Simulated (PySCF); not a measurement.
## Complexes of acetylene

Gas-phase complexes of acetylene, each in one structure from a short search with a few starts, optimised by PBE0-D3(BJ)/def2-SVPD or PBE0-D3(BJ)/def2-TZVPD; other ways of binding may lie lower. Energies in kcal/mol, wB97M-D3(BJ)/def2-TZVPD, counterpoise-corrected (PySCF): interaction is complex less parts frozen as they stand in it, binding adds what it costs to deform them. Contacts are written partner···acetylene; electrostatic, Pauli and orbital are terms of the uncorrected same energy, whose rest is dispersion or correlation.

1 other partner is left out, for which the search missed the form known or expected to bind best.

Frequency runs check only 4 of the 5 structures; an imaginary mode is left, so that the point isn't a minimum, in the complex with water (35i cm⁻¹). 4 further partners within 0.25 kcal/mol of a listed one are not ranked.

(1) Order these partners of acetylene by binding energy, strongest first: chloride, water, bromine monofluoride, boron trifluoride, fluoride.

Results:

(1) fluoride (-22.6), chloride (-10.2), bromine monofluoride (-4.9), boron trifluoride (-3.3), water (-2.8).
```tsv
partner	contact	distance (Å)	binding	interaction	electrostatic	Pauli	orbital
fluoride	F···H	1.17	-22.6	-45.2	-63.7	100.5	-81.7
chloride	Cl···H	2.21	-10.2	-10.9	-14.1	13.9	-10.0
bromine monofluoride	Br···C	2.67	-4.9	-5.5	-20.0	32.2	-16.4
boron trifluoride	B···C	2.97	-3.3	-3.7	-5.8	5.8	-2.3
water	O···H	2.18	-2.8	-2.8	-4.3	3.3	-1.4
```

Run times: 13 timed runs behind this (inputs of 5 to 9 atoms) took 16 s to 9.4 min of wall time each (median 40 s), on one thread of various AMD EPYC, Arm Neoverse and Intel Xeon processors. The hosts were shared with other jobs, which can slow a run.
